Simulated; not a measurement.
Input (r2SCANh/def2-TZVPD):

Input:
```yaml
crystal:
  periodic: [false, false, false]
  atoms:
    - {symbol: C, position_ang: [0.00940108, 0.00315426, 0.10262029]}
    - {symbol: H, position_ang: [-0.01915108, 0.98625848, -0.33929582]}
    - {symbol: H, position_ang: [-0.03725541, -1.00518403, -0.27642595]}
basis:
  gaussian:
    orbitals: def2-TZVPD
hamiltonian:
  xc: {name: r2SCANh}
magnetization: {spin_polarized: true, initial_magnetization: 2}
output: {forces: true}
```

End of the output:

```
Functional definition: r2SCANh
integrals: 0.00 GiB planned
276 factors; their error is unknown
mean field: 0.12 GiB planned
mean field evaluation 1: about -1063.7618 eV, gradient 1.7e1 eV
mean field evaluation 2: about -1064.2420 eV, gradient 1.3e1 eV
mean field evaluation 4: about -1065.2049 eV, gradient 2.4e-1 eV
mean field evaluation 8: about -1065.1952 eV, gradient 5.8e-3 eV
mean field -1065.19517478 eV, -39.1452006578 hartree, gradient 5.5e-5 eV, S^2 2.010310; 0 other end points of the search recorded, 0 dependent functions left out
the calculation of the forces begins
reference -1065.19518358 eV, -39.1452009813 hartree; 5, 3 occupied and 50, 52 virtual orbitals, 276 factors
Total energy: -1065.19518358 eV, -39.1452009813 hartree
Atom 0 at     0.009401     0.003154     0.102620 Å, force     0.003055     0.001025     0.033342 eV/Å
Atom 1 at    -0.019151     0.986258    -0.339296 Å, force    -0.002001    -0.052631    -0.015026 eV/Å
Atom 2 at    -0.037255    -1.005184    -0.276426 Å, force    -0.001053     0.051606    -0.018317 eV/Å
Dipole moment:    -0.010731    -0.003600    -0.117136 e Å
```
